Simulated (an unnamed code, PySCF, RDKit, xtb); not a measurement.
# Si2H3S+: a search for the lowest isomer, part 2 of 3

Task: start from the formula Si2H3S+ (charge +1), draw up candidate structures, narrow them down in stages, and characterise the one that lies lowest at 298.15 K.

xtb, the unnamed code and PySCF; isolated molecules. Earlier steps stand in the parts before.

### Step 5. Third filter: density-functional geometries

3 candidates are relaxed at B3LYP-D3(BJ)/def2-SVP (chosen among the lowest in one piece). The first, c481a:

input.yaml

```yaml
crystal:
  periodic: [false, false, false]
  atoms:
    - {symbol: S, position_ang: [-1.678841, -0.742565, 1.887186]}
    - {symbol: Si, position_ang: [-2.904617, -2.384356, 1.812163]}
    - {symbol: Si, position_ang: [-0.285387, -0.313497, 0.067624]}
    - {symbol: H, position_ang: [0.506549, -1.537366, 0.042617]}
    - {symbol: H, position_ang: [-1.269889, -0.173274, -0.998430]}
    - {symbol: H, position_ang: [0.321328, 0.889630, 0.610067]}
basis:
  gaussian: {orbitals: def2-SVP}
total_charge: 1
magnetization: {spin_polarized: false}
hamiltonian: {xc: {name: B3LYP}, dispersion: d3bj}
scf: {lower_state_search: off}
relax: {f_tol: 0.003}
```

Launch:

```console
dft run input.yaml --threads 1 --pin off --max-ram 2610MiB --events-out events.jsonl --progress --plain --runs-dir runs
```

What it wrote:

```text
Warning: RAYON_NUM_THREADS=1 ignored (pool sized by the plan → 1); use --threads N
The last accepted step is kept in runs//last_step.txt (removed where the run ends without a failure and the disk answers)
Functional definition: B3LYP
  name "B3LYP"
  parameter a0 = 0.2
  parameter ax = 0.72
  parameter ac = 0.81
  exchange = (1 - a0 - ax)*slater_x + ax*b88_x + a0*exact_x
  correlation = (1 - ac)*vwn_rpa_c + ac*lyp_c
these checks for a lower state are left out or cut short: stability, starts, cluster_reference, orbital_swaps, neighbouring_geometries, increment
683 factors; integrals over basis functions are off by at most 2.7e-4 eV
mean field evaluation 1: about -26620.8337 eV, gradient 3.3e1 eV
mean field evaluation 2: about -26583.7233 eV, gradient 1.0e2 eV
mean field evaluation 4: about -26624.8308 eV, gradient 3.7e0 eV
mean field evaluation 8: about -26624.8844 eV, gradient 5.3e-2 eV
mean field evaluation 16: about -26624.8844 eV, gradient 1.9e-6 eV
mean field -26624.88442746 eV, -978.4464557145 hartree, gradient 1.9e-6 eV, S^2 0.000000; 0 other end points of the search recorded, 0 dependent functions left out
the calculation of the forces begins
reference -26624.88465563 eV, -978.4464640994 hartree; 23, 23 occupied and 46, 46 virtual orbitals, 683 factors
relax step   1: F+E_penalty+E_count = -26625.20116999 eV  Δ(F+E_penalty+E_count) = +0.000e0 eV  max|allowed force component| = 5.410e-1 eV/Å  Δτ_max = 0.0000 Å  (14 SCF iters, accepted)
these checks for a lower state are left out or cut short: stability, starts, cluster_reference, orbital_swaps, neighbouring_geometries, increment
683 factors; integrals over basis functions are off by at most 3.2e-4 eV
mean field -26624.91416772 eV, -978.4475486486 hartree, gradient 1.3e-6 eV, S^2 0.000000; 0 other end points of the search recorded, 0 dependent functions left out
the calculation of the forces begins
reference -26624.91439599 eV, -978.4475570376 hartree; 23, 23 occupied and 46, 46 virtual orbitals, 683 factors
relax step   2: F+E_penalty+E_count = -26625.22876261 eV  Δ(F+E_penalty+E_count) = -2.759e-2 eV  max|allowed force component| = 2.848e-1 eV/Å  Δτ_max = 0.0794 Å  (19 SCF iters, accepted)
these checks for a lower state are left out or cut short: stability, starts, cluster_reference, orbital_swaps, neighbouring_geometries, increment
683 factors; integrals over basis functions are off by at most 3.1e-4 eV
mean field -26624.92886349 eV, -978.4480887084 hartree, gradient 1.7e-6 eV, S^2 0.000000; 0 other end points of the search recorded, 0 dependent functions left out
the calculation of the forces begins
reference -26624.92909056 eV, -978.4480970531 hartree; 23, 23 occupied and 46, 46 virtual orbitals, 683 factors
relax step   3: F+E_penalty+E_count = -26625.24664948 eV  Δ(F+E_penalty+E_count) = -1.789e-2 eV  max|allowed force component| = 4.643e-2 eV/Å  Δτ_max = 0.0432 Å  (17 SCF iters, accepted)
[... from here on, the SCF cycles and remarks between the steps are left out ...]
relax step   4: F+E_penalty+E_count = -26625.24739989 eV  Δ(F+E_penalty+E_count) = -7.504e-4 eV  max|allowed force component| = 3.580e-2 eV/Å  Δτ_max = 0.0130 Å  (15 SCF iters, accepted)
relax step   5: F+E_penalty+E_count = -26625.24795137 eV  Δ(F+E_penalty+E_count) = -5.515e-4 eV  max|allowed force component| = 1.746e-2 eV/Å  Δτ_max = 0.0334 Å  (18 SCF iters, accepted)
relax step   6: F+E_penalty+E_count = -26625.24797881 eV  Δ(F+E_penalty+E_count) = -2.744e-5 eV  max|allowed force component| = 1.908e-2 eV/Å  Δτ_max = 0.0048 Å  (13 SCF iters, accepted)
relax step   7: F+E_penalty+E_count = -26625.24799500 eV  Δ(F+E_penalty+E_count) = -1.619e-5 eV  max|allowed force component| = 5.500e-4 eV/Å  Δτ_max = 0.0014 Å  (13 SCF iters, accepted)
relax step   8: F+E_penalty+E_count = -26625.24805668 eV  Δ(F+E_penalty+E_count) = -6.168e-5 eV  max|allowed force component| = 1.387e-2 eV/Å  Δτ_max = 0.0240 Å  (17 SCF iters, accepted)
relax step   9: F+E_penalty+E_count = -26625.24807235 eV  Δ(F+E_penalty+E_count) = -1.567e-5 eV  max|allowed force component| = 6.447e-3 eV/Å  Δτ_max = 0.0024 Å  (13 SCF iters, accepted)
relax step  10: F+E_penalty+E_count = -26625.24861120 eV  Δ(F+E_penalty+E_count) = -5.388e-4 eV  max|allowed force component| = 4.989e-3 eV/Å  Δτ_max = 0.0556 Å  (17 SCF iters, accepted)
relax step  11: F+E_penalty+E_count = -26625.24886574 eV  Δ(F+E_penalty+E_count) = -2.545e-4 eV  max|allowed force component| = 1.512e-2 eV/Å  Δτ_max = 0.0170 Å  (15 SCF iters, accepted)
relax step  12: F+E_penalty+E_count = -26625.24423629 eV  Δ(F+E_penalty+E_count) = +4.629e-3 eV  max|allowed force component| = 4.270e-1 eV/Å  Δτ_max = 0.1967 Å  (19 SCF iters, rejected (line search))
relax step  13: F+E_penalty+E_count = -26625.25088303 eV  Δ(F+E_penalty+E_count) = -2.017e-3 eV  max|allowed force component| = 2.021e-2 eV/Å  Δτ_max = 0.0885 Å  (18 SCF iters, accepted)
relax step  14: F+E_penalty+E_count = -26625.25260039 eV  Δ(F+E_penalty+E_count) = -1.717e-3 eV  max|allowed force component| = 2.004e-1 eV/Å  Δτ_max = 0.0975 Å  (19 SCF iters, accepted)
relax step  15: F+E_penalty+E_count = -26625.25471452 eV  Δ(F+E_penalty+E_count) = -2.114e-3 eV  max|allowed force component| = 1.315e-1 eV/Å  Δτ_max = 0.0249 Å  (14 SCF iters, accepted)
relax step  16: F+E_penalty+E_count = -26625.26487388 eV  Δ(F+E_penalty+E_count) = -1.016e-2 eV  max|allowed force component| = 2.522e-2 eV/Å  Δτ_max = 0.1808 Å  (19 SCF iters, accepted)
relax step  17: F+E_penalty+E_count = -26625.26603304 eV  Δ(F+E_penalty+E_count) = -1.159e-3 eV  max|allowed force component| = 3.472e-1 eV/Å  Δτ_max = 0.1181 Å  (18 SCF iters, accepted)
relax step  18: F+E_penalty+E_count = -26625.26934007 eV  Δ(F+E_penalty+E_count) = -3.307e-3 eV  max|allowed force component| = 2.629e-1 eV/Å  Δτ_max = 0.0346 Å  (17 SCF iters, accepted)
relax step  19: F+E_penalty+E_count = -26625.27482982 eV  Δ(F+E_penalty+E_count) = -5.490e-3 eV  max|allowed force component| = 1.166e-2 eV/Å  Δτ_max = 0.0882 Å  (18 SCF iters, accepted)
relax step  20: F+E_penalty+E_count = -26625.27561079 eV  Δ(F+E_penalty+E_count) = -7.810e-4 eV  max|allowed force component| = 5.168e-2 eV/Å  Δτ_max = 0.0866 Å  (18 SCF iters, accepted)
relax step  21: F+E_penalty+E_count = -26625.27598123 eV  Δ(F+E_penalty+E_count) = -3.704e-4 eV  max|allowed force component| = 2.653e-2 eV/Å  Δτ_max = 0.0118 Å  (14 SCF iters, accepted)
relax step  22: F+E_penalty+E_count = -26625.27612704 eV  Δ(F+E_penalty+E_count) = -1.458e-4 eV  max|allowed force component| = 2.102e-2 eV/Å  Δτ_max = 0.0203 Å  (15 SCF iters, accepted)
relax step  23: F+E_penalty+E_count = -26625.27642727 eV  Δ(F+E_penalty+E_count) = -3.002e-4 eV  max|allowed force component| = 1.487e-2 eV/Å  Δτ_max = 0.0332 Å  (15 SCF iters, accepted)
relax step  24: F+E_penalty+E_count = -26625.27874484 eV  Δ(F+E_penalty+E_count) = -2.318e-3 eV  max|allowed force component| = 2.663e-1 eV/Å  Δτ_max = 0.1988 Å  (18 SCF iters, accepted)
relax step  25: F+E_penalty+E_count = -26625.28967834 eV  Δ(F+E_penalty+E_count) = -1.093e-2 eV  max|allowed force component| = 4.837e-1 eV/Å  Δτ_max = 0.1987 Å  (18 SCF iters, accepted)
relax step  26: F+E_penalty+E_count = -26625.32413935 eV  Δ(F+E_penalty+E_count) = -3.446e-2 eV  max|allowed force component| = 6.539e-1 eV/Å  Δτ_max = 0.1952 Å  (18 SCF iters, accepted)
relax step  27: F+E_penalty+E_count = -26625.33723747 eV  Δ(F+E_penalty+E_count) = -1.310e-2 eV  max|allowed force component| = 2.053e-1 eV/Å  Δτ_max = 0.1330 Å  (17 SCF iters, accepted)
relax step  28: F+E_penalty+E_count = -26625.35031094 eV  Δ(F+E_penalty+E_count) = -1.307e-2 eV  max|allowed force component| = 3.398e-1 eV/Å  Δτ_max = 0.0672 Å  (18 SCF iters, accepted)
relax step  29: F+E_penalty+E_count = -26625.35691377 eV  Δ(F+E_penalty+E_count) = -6.603e-3 eV  max|allowed force component| = 1.257e-1 eV/Å  Δτ_max = 0.0220 Å  (15 SCF iters, accepted)
relax step  30: F+E_penalty+E_count = -26625.35785229 eV  Δ(F+E_penalty+E_count) = -9.385e-4 eV  max|allowed force component| = 1.750e-2 eV/Å  Δτ_max = 0.0114 Å  (15 SCF iters, accepted)
these checks for a lower state are left out or cut short: stability, starts, cluster_reference, orbital_swaps, neighbouring_geometries, increment
683 factors; integrals over basis functions are off by at most 1.2e-3 eV
mean field -26625.00769766 eV, -978.4509858106 hartree, gradient 1.6e-6 eV, S^2 0.000000; 0 other end points of the search recorded, 0 dependent functions left out
the calculation of the forces begins
reference -26625.00791069 eV, -978.4509936393 hartree; 23, 23 occupied and 46, 46 virtual orbitals, 683 factors
relax step  31: F+E_penalty+E_count = -26625.35791627 eV  Δ(F+E_penalty+E_count) = -6.399e-5 eV  max|allowed force component| = 2.592e-3 eV/Å  Δτ_max = 0.0029 Å  (13 SCF iters, accepted)
Total energy: -26625.35812930 eV, -978.4638639360 hartree
Atom 0 at    -1.194239    -1.224929     2.252687 Å, force     0.000156    -0.000125     0.001057 eV/Å
Atom 1 at    -2.782058    -1.461446     0.886572 Å, force    -0.001344    -0.000620     0.000507 eV/Å
Atom 2 at    -0.308339    -0.468068     0.416877 Å, force     0.001302    -0.000039     0.001843 eV/Å
Atom 3 at     0.719966    -1.366041    -0.140079 Å, force     0.001243    -0.000739    -0.000730 eV/Å
Atom 4 at    -1.626063    -0.735216    -0.422384 Å, force    -0.001778    -0.000014    -0.002592 eV/Å
Atom 5 at    -0.120125     0.994271     0.427554 Å, force     0.000421     0.001536    -0.000086 eV/Å
Dipole moment:    -0.178701     0.047561    -0.462147 e Å
Checks for a lower state left out: stability, starts, cluster_reference, orbital_swaps, neighbouring_geometries, increment
```

Run time: 90 s. Hardware: 1 thread of Intel Xeon at 2.50GHz (Skylake/Cascade Lake), shared host.

Energy change by step (eV): 0.0000, -0.0276, -0.0455, -0.0462, -0.0468, -0.0468, -0.0468, -0.0469, -0.0469, -0.0474, -0.0477, -0.0431, -0.0497, -0.0514, -0.0535, -0.0637, -0.0649, -0.0682, -0.0737, -0.0744, -0.0748, -0.0750, -0.0753, -0.0776, -0.0885, -0.1230, -0.1361, -0.1491, -0.1557, -0.1567.

After the run. Bond lengths: S1–Si2 2.108 Å, S1–Si3 2.174 Å, Si3–H4 1.474 Å, Si3–H5 1.585 Å, Si3–H6 1.474 Å. Angles: Si2–S1–Si3 78.4°, S1–Si3–H4 113.0°, S1–Si3–H5 92.8°, S1–Si3–H6 113.0°, H4–Si3–H5 106.1°, H4–Si3–H6 121.2°, H5–Si3–H6 106.1°.

### Step 6. The relaxed candidates

| label | spin | r2SCAN-D4/def2-SVP (kcal/mol) | B3LYP-D3(BJ)/def2-SVP, relaxed (kcal/mol) | time | note |
| --- | --- | --- | --- | --- | --- |
| c481a | singlet | 0.0 | 0.0 | 90 s | rearranged to [H]1[Si][S][SiH2]1 ‡ |
| c312a | singlet | 3.2 | 11.8 | 17 s |  |
| c907a | singlet | 8.3 | 13.8 | 14 s |  |

‡ marks the bonded skeleton alone, with all bonds drawn single: no Lewis structure was assigned that passes a check against the bond lengths.

c481a: Bond lengths: S1–Si2 2.108 Å, S1–Si3 2.174 Å, Si3–H4 1.474 Å, Si3–H5 1.585 Å, Si3–H6 1.474 Å. Angles: Si2–S1–Si3 78.4°, S1–Si3–H4 113.0°, S1–Si3–H5 92.8°, S1–Si3–H6 113.0°, H4–Si3–H5 106.1°, H4–Si3–H6 121.2°, H5–Si3–H6 106.1°.

c312a: Bond lengths: S1–Si2 2.057 Å, S1–Si3 2.258 Å, Si2–Si3 2.262 Å, Si2–H4 1.483 Å, Si3–H5 1.476 Å, Si3–H6 1.476 Å. Angles: S1–Si2–Si3 62.8°, Si2–S1–Si3 63.0°, S1–Si3–Si2 54.1°, S1–Si2–H4 125.6°, Si3–Si2–H4 171.5°, S1–Si3–H5 114.4°, S1–Si3–H6 114.4°, Si2–Si3–H5 118.1°, Si2–Si3–H6 118.1°, H5–Si3–H6 120.0°.

c907a: Bond lengths: S1–Si3 1.906 Å, Si2–Si3 2.428 Å, Si2–H4 1.480 Å, Si2–H5 1.480 Å, Si2–H6 1.480 Å. Angles: S1–Si3–Si2 180.0°, Si3–Si2–H4 100.5°, Si3–Si2–H5 100.5°, Si3–Si2–H6 100.5°, H4–Si2–H5 116.7°, H4–Si2–H6 116.7°, H5–Si2–H6 116.7°.

### Step 7. Harmonic analysis of the finalists

The lowest few in one piece go on as finalists. Harmonic vibrations at B3LYP-D3(BJ)/def2-SVP test each finalist and give the zero-point energy and the thermal terms. The first, c481a:

input.yaml

```yaml
crystal:
  periodic: [false, false, false]
  atoms:
    - {symbol: S, position_ang: [-1.194239, -1.224929, 2.252687]}
    - {symbol: Si, position_ang: [-2.782058, -1.461446, 0.886572]}
    - {symbol: Si, position_ang: [-0.308339, -0.468068, 0.416877]}
    - {symbol: H, position_ang: [0.719966, -1.366041, -0.140079]}
    - {symbol: H, position_ang: [-1.626063, -0.735216, -0.422384]}
    - {symbol: H, position_ang: [-0.120125, 0.994271, 0.427554]}
basis:
  gaussian: {orbitals: def2-SVP}
total_charge: 1
hamiltonian: {xc: {name: B3LYP}, dispersion: d3bj}
scf: {lower_state_search: off}
phonons: {}
```

Launch:

```console
dft run input.yaml --threads 1 --pin off --max-ram 2610MiB --events-out events.jsonl --progress --plain --runs-dir runs
```

What it wrote, shortened:

```text
Warning: RAYON_NUM_THREADS=1 ignored (pool sized by the plan → 1); use --threads N
[... 2 set-up lines as earlier in the session ...]
[...]
688 factors; integrals over basis functions are off by at most 5.4e-4 eV
[...]
mean field -26625.00770759 eV, -978.4509861755 hartree, gradient 4.9e-6 eV, S^2 0.000000; 0 other end points of the search recorded, 0 dependent functions left out
[...]
Atom 4 at    -1.626063    -0.735216    -0.422384 Å, force    -0.001792    -0.000022    -0.002594 eV/Å
Atom 5 at    -0.120125     0.994271     0.427554 Å, force     0.000469     0.001525    -0.000053 eV/Å
Dipole moment:    -0.178701     0.047561    -0.462148 e Å
Vibrations: 280.82 345.50 417.22 551.19 591.87 634.93 852.55 906.85 1087.34 1742.99 2295.19 2341.00 cm⁻¹, zero-point energy 0.746846 eV
Checks for a lower state left out: stability, starts, cluster_reference, orbital_swaps, neighbouring_geometries, increment
```

It took 84 s on 1 thread of Intel Xeon at 2.50GHz (Skylake/Cascade Lake), shared host.

### Step 8. Thermal terms of the finalists

At 298.15 K and 1 atm, ideal gas, rigid rotor and harmonic oscillator:

| label | SMILES | spin | point group | lowest mode (cm⁻¹) | zero-point (kcal/mol) | G − E (kcal/mol) |
| --- | --- | --- | --- | --- | --- | --- |
| c481a | [H]1[Si][S][SiH2]1 ‡ | singlet | Cs | 281 | 17.2 | -0.3 |
| c312a | [SiH]1=[S+][SiH2]1 | singlet | Cs | 308 | 17.1 | -0.4 |
| c907a | [SiH3][Si]#[S+] | singlet | C3v | 99 | 16.9 | -0.7 |

‡ marks the bonded skeleton alone, with all bonds drawn single: no Lewis structure was assigned that passes a check against the bond lengths.

### Step 9. Energies at the top level

Each finalist gets a single point at CCSD(T)/def2-TZVP.

c481a, CCSD(T)/def2-TZVP:

input.yaml: that of step 7 with these lines changed.

```diff
@@ -10,6 +10,10 @@
 basis:
-  gaussian: {orbitals: def2-SVP}
+  gaussian:
+    orbitals: def2-TZVP
+magnetization:
+  spin_polarized: false
+  initial_magnetization: 0
 total_charge: 1
-hamiltonian: {xc: {name: B3LYP}, dispersion: d3bj}
-scf: {lower_state_search: off}
-phonons: {}
+correlation:
+  method: ccsd_t
+  frozen_orbitals: {Si: 5, H: 0, S: 5}
```

Launch:

```console
dft run input.yaml --threads 1 --pin off --max-ram 2610MiB --events-out events.jsonl --progress --plain --runs-dir runs
```

What it wrote, shortened:

```text
Warning: RAYON_NUM_THREADS=1 ignored (pool sized by the plan → 1); use --threads N
Functional definition: HF
  name "HF"
[...]
814 factors; integrals over basis functions are off by at most 1.2e-3 eV
[...]
mean field -26583.44705844 eV, -976.9236604900 hartree, gradient 2.6e-6 eV, S^2 0.000000; 0 other end points of the search recorded, 0 dependent functions left out
15 core orbitals not correlated: weight in the atoms' cores, before any rotation towards them, 1.000 or more for the frozen orbitals, at most 0.000 for the correlated occupied ones
reference -26583.44705844 eV, -976.9236604900 hartree; 8, 8 occupied and 106, 106 virtual orbitals, 814 factors
second order -9.99140991 eV of doubles, -0.00000000 eV of singles
cycle   1  -10.77154783 eV  change   -7.8e-1 eV  update   9.9e-2
[...]
cycle  11  -11.23960308 eV  change   -7.0e-6 eV  update   6.3e-6
perturbative correction -0.58344112 eV, -0.0214410657 hartree
Total energy: -26595.27010264 eV, -977.3581493504 hartree
```

It took 19 s on 1 thread of Intel Xeon at 2.50GHz (Skylake/Cascade Lake), shared host; peak memory 0.54 GiB.

### Step 10. c312a at CCSD(T)/def2-TZVP

input.yaml

```yaml
crystal:
  periodic: [false, false, false]
  atoms:
    - {symbol: S, position_ang: [0.291233, -1.857162, 0.210064]}
    - {symbol: Si, position_ang: [-1.017352, -1.358288, 1.716376]}
    - {symbol: Si, position_ang: [-1.018475, -0.049791, -0.128223]}
    - {symbol: H, position_ang: [-1.172925, -2.082718, 3.001561]}
    - {symbol: H, position_ang: [-2.090456, -0.251251, -1.122324]}
    - {symbol: H, position_ang: [-0.304908, 1.240486, -0.065193]}
basis:
  gaussian: {orbitals: def2-TZVP}
total_charge: 1
correlation: {method: ccsd_t, frozen_orbitals: {Si: 5, H: 0, S: 5}}
```

Launch:

```console
dft run input.yaml --threads 1 --pin off --max-ram 2610MiB --events-out events.jsonl --progress --plain --runs-dir runs
```

What it wrote, shortened:

```text
Warning: RAYON_NUM_THREADS=1 ignored (pool sized by the plan → 1); use --threads N
[... 2 set-up lines as earlier in the session ...]
[...]
808 factors; integrals over basis functions are off by at most 8.4e-4 eV
[...]
mean field -26582.98124899 eV, -976.9065423086 hartree, gradient 5.2e-6 eV, S^2 0.000000; 0 other end points of the search recorded, 0 dependent functions left out
15 core orbitals not correlated: weight in the atoms' cores, before any rotation towards them, 1.000 or more for the frozen orbitals, at most 0.000 for the correlated occupied ones
reference -26582.98124899 eV, -976.9065423086 hartree; 8, 8 occupied and 106, 106 virtual orbitals, 808 factors
second order -10.02214797 eV of doubles, -0.00000000 eV of singles
cycle   1  -10.74623106 eV  change   -7.2e-1 eV  update   9.7e-2
[...]
cycle  11  -11.20415476 eV  change   -8.8e-6 eV  update   6.9e-6
perturbative correction -0.59746999 eV, -0.0219566172 hartree
Total energy: -26594.78287374 eV, -977.3402440186 hartree
```

Run time: 18 s. Hardware: 1 thread of Intel Xeon at 2.50GHz (Skylake/Cascade Lake), shared host; peak memory 0.55 GiB.

(Continued in part 3 of 3.)
